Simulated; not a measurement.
Surface energy of the (100) face of bcc V at several levels of theory

No measured value is used here.

Question: Put these levels in order of the surface energy of the (100) face that they give for bcc V, smallest first: LDA, PBE, PBEsol.

Answer: PBE (2.43 J/m²), PBEsol (2.72 J/m²), LDA (2.87 J/m²)

Computed faces are unreconstructed. Each level is taken at its own relaxed cell. The program's density-functional and Hartree–Fock values are scalar-relativistic unless marked +SOC, with PAW data made under PBE.
